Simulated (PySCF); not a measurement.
## Deprotonation sites of 1-propanethiol

Molecule: 1-propanethiol, `CCCS` (C3H8S). Non-hydrogen atoms are numbered in `[CH3:1][CH2:2][CH2:3][SH:4]`.

Computed at PBE0-D3(BJ)/ma-def2-TZVP // PBE0-D3(BJ)/ma-def2-SVP with PySCF (density fitting, grid level 2). The prefix ma- adds one diffuse s and one diffuse p function on all atoms but H. Zero-point and thermal terms (298.15 K, 1 bar) come from unscaled GFN2-xTB harmonic frequencies, with soft modes damped to free rotors in the entropy. These were taken at the GFN2-xTB minima.

| site | product | ΔH(acid) / eV | ΔG(acid) / eV | gas share | above best in ethanol / eV |
| --- | --- | --- | --- | --- | --- |
| S4 (thiol sulfur) | `CCC[S-]` | 15.48 | 15.17 | > 99.9 % | 0.000 |
| C3 (methylene carbon) | `CC[CH-]S` | 17.22 | 16.88 | < 0.1 % | 2.026 |

ΔH and ΔG refer to AH → A⁻ + H⁺ in the gas phase. Shares are Boltzmann weights among the listed products; an error of 10 kJ/mol changes a ratio about 56-fold. Sites whose products fell apart, merged with another or lost in a GFN2-xTB screen aren't listed. Values in solvent are IEF-PCM free energies relative to the most favourable product.

Of the listed sites S4 (thiol sulfur) is favoured in the gas phase, 1.71 eV ahead of C3 in free energy.

In ethanol the product from S4 is solvated 2.59 eV more strongly than the parent (electrostatics only).

Vertical detachment energies of the anions: `CCC[S-]` 1.86 eV, `CC[CH-]S` 0.81 eV.

Measured values (NIST Chemistry WebBook, evaluated or the median of agreeing entries): deprotonation enthalpy (ΔH) 1482 kJ/mol (computed 1494, difference 12); gas-phase acidity (ΔG) 1456 kJ/mol (computed 1464, difference 8). These are compared with the most favourable site that keeps the skeleton.

Caveats: C1, C2 are not listed: the run failed or kept an imaginary mode, or the ion rearranged or equalled another.

The PySCF run behind this (12 atoms in its input) needed 3.4 min of wall time on one thread of Arm Neoverse N1, with a peak memory of 0.66 GiB. The host was shared with other jobs, which can slow a run.
